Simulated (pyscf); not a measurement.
`[PH2][GeH2][PH2]` + `[H][H]` -> `[PH2][GeH3]` + `[PH3]`, a four-centre exchange (singlet surface; Ge–P, H–H broken, Ge–H, H–P formed). PySCF, gas phase, ωB97X-D3(BJ)/def2-SVP geometries. Energies in kcal/mol from the separated reactants.

Small-basis levels: PySCF, no dispersion term, spherical d functions. AM1 to PM7: differences of heats of formation from MOPAC, which are fitted to 298 K values and so differ in kind from electronic energies by zero-point and thermal terms. Cost: rough CPU time at the saddle relative to B3LYP/6-31G*+LANL2DZ, from one job on a shared machine.

```tsv
level	barrier	reaction energy	cost
MP2/6-31G*+LANL2DZ	(withheld)	+3.2	0.1
SVWN5/6-31G*+LANL2DZ	47.0	+2.9	1
B3LYP/3-21G	65.5	+4.8	0.9
B3LYP/6-31G*+LANL2DZ	65.2	-1.0	1
M06-2X/6-31G*+LANL2DZ	66.1	+2.3	2
PBE/def2-SVP	52.0	+0.7	2
PM3	(withheld)	+20.9	–
ωB97M-D3(BJ)/def2-TZVP	(withheld)	+0.7	–
```

Task: Some entries are withheld; supply them.

Result: 
- MP2/6-31G*+LANL2DZ, barrier: 76.2
- PM3, barrier: 53.5
- ωB97M-D3(BJ)/def2-TZVP, barrier: 63.4

Against the last row the barrier runs from -16.4 (SVWN5/6-31G*+LANL2DZ) to +12.8 kcal/mol (MP2/6-31G*+LANL2DZ). ωB97M-D3(BJ)/def2-TZVP has limits of its own. This is the saddle that the search found; another between the same sides may lie lower. In the def2 sets elements up to Kr have no core potential.
